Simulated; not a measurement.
The input, for the program:

```yaml
crystal:
  periodic: [false, false, false]
  atoms:
    - {symbol: B, position_ang: [-0.118722, -0.006138, 1.577290]}
    - {symbol: Na, position_ang: [0.025696, -0.006138, -0.877324]}
    - {symbol: H, position_ang: [0.292115, -0.875565, 1.549856]}
    - {symbol: H, position_ang: [0.395175, 1.081386, 1.542974]}
basis:
  gaussian: {orbitals: cc-pVDZ}
magnetization: {spin_polarized: false, initial_magnetization: 2}
hamiltonian: {xc: {name: B3LYP}}
correlation: {method: ccsdt_q_b, electrons: outside_noble_gas}
```

```sh
$ dft run in.yaml --threads 1 --pin off --events-out ev --progress --plain --max-ram 2393MiB
```

The program prints:

```
779 factors; integrals over basis functions are off by at most 2.2e-7 eV
mean field evaluation 1: about -5117.9808 eV, gradient 2.3e1 eV
mean field evaluation 2: about -5118.0850 eV, gradient 2.3e1 eV
mean field evaluation 4: about -5121.0258 eV, gradient 5.7e0 eV
mean field evaluation 8: about -5121.3971 eV, gradient 8.8e-1 eV
mean field evaluation 16: about -5121.4055 eV, gradient 1.1e-3 eV
mean field evaluation 32: about -5117.5834 eV, gradient 1.1e1 eV
mean field -5121.40546941 eV, -188.2081795876 hartree, gradient 1.6e-6 eV, S^2 2.000000; 2 other end points of the search recorded, 0 dependent functions left out
mean field evaluation 64: about -5103.8672 eV, gradient 1.3e0 eV
6 core orbitals not correlated: weight in the atoms' cores, before any rotation towards them, 1.000 or more for the frozen orbitals, at most 0.000 for the correlated occupied ones
reference -5103.69848170 eV, -187.5574597912 hartree; 4, 2 occupied and 32, 34 virtual orbitals, 779 factors
second order -2.30859296 eV of doubles, -0.10718776 eV of singles
cycle   1  -2.80488411 eV  change   -3.9e-1 eV  update   5.6e-2
cycle   2  -3.01400782 eV  change   -2.1e-1 eV  update   2.7e-2
cycle   3  -3.02164819 eV  change   -7.6e-3 eV  update   1.3e-2
cycle   4  -3.01760550 eV  change    4.0e-3 eV  update   8.1e-3
cycle   5  -3.01441457 eV  change    3.2e-3 eV  update   2.9e-3
cycle   6  -3.01315927 eV  change    1.3e-3 eV  update   1.5e-3
cycle   7  -3.01363279 eV  change   -4.7e-4 eV  update   6.8e-4
cycle   8  -3.01383411 eV  change   -2.0e-4 eV  update   3.4e-4
cycle   9  -3.01369800 eV  change    1.4e-4 eV  update   1.6e-4
cycle  10  -3.01363531 eV  change    6.3e-5 eV  update   9.7e-5
cycle  11  -3.01362906 eV  change    6.3e-6 eV  update   4.9e-5
cycle  12  -3.01365949 eV  change   -3.0e-5 eV  update   2.1e-5
cycle  13  -3.01367174 eV  change   -1.2e-5 eV  update   9.9e-6
cycle  14  -3.01367890 eV  change   -7.2e-6 eV  update   4.9e-6
cycle  15  -3.01367904 eV  change   -1.4e-7 eV  update   2.0e-6
cycle  16  -3.01367871 eV  change    3.2e-7 eV  update   9.2e-7
cycle  17  -3.01367860 eV  change    1.1e-7 eV  update   4.6e-7
perturbative correction -0.00236984 eV, -0.0000870899 hartree
Total energy: -5106.71453013 eV, -187.6682975268 hartree
```

Ran on 1 thread of Arm Neoverse V1, shared host: 11 s wall, 0.18 GiB peak host memory.
